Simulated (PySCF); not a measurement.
Gas-phase reaction: 2 (CH3)2SiF2 ⇌ SiH2 + (CH3)3Si + F + CHF3

Computed with PySCF and rigid-rotor harmonic-oscillator thermochemistry at 1 bar. † marks an energy on the PBE0/def2-TZVP geometry and frequencies; other levels use their own. MP2 freezes the core. 6-31G* has spherical d functions here. Open shells (unrestricted): (CH3)3Si (multiplicity 2), F (multiplicity 2, electronic degeneracy 6); the rest are closed-shell singlets. Spin-orbit splitting is ignored; it lowers the true energy and changes the entropy of F. B3LYP is the form with VWN-RPA correlation. (CH3)3Si: computed as isolated molecules; such fragments, hydroxides, amides, oligomers or adducts are transient or little studied in the gas. MP2 isn't extrapolated to the basis-set limit; its ΔH°(298 K) is 1429.1 kJ in def2-SVP and 1561.7 kJ in def2-TZVPP. The harmonic model lacks anharmonicity and excited electronic states, which grow with temperature; levels with a mode under 35 cm⁻¹ are left out. Internal rotation in (CH3)2SiF2, (CH3)3Si is treated as a harmonic vibration of one conformer, which makes the entropy rough.

```tsv
level	ΔE electronic, kJ	ΔH°(298 K), kJ	ΔS°(298 K), J/K	ΔG°(1600 K), kJ
B3LYP/6-31G*	1457	1428	291	975
MP2/def2-SVP†	1456	1429	289	981
PBE/def2-TZVP†	1480	1453	289	1005
PBE0/def2-QZVP†	1499	1472	289	1024
ωB97X-V/def2-TZVP†	1526	1499	289	1051
```
ΔH° is lowest at B3LYP/6-31G* and highest at ωB97X-V/def2-TZVP†. No reference value is set beside these.
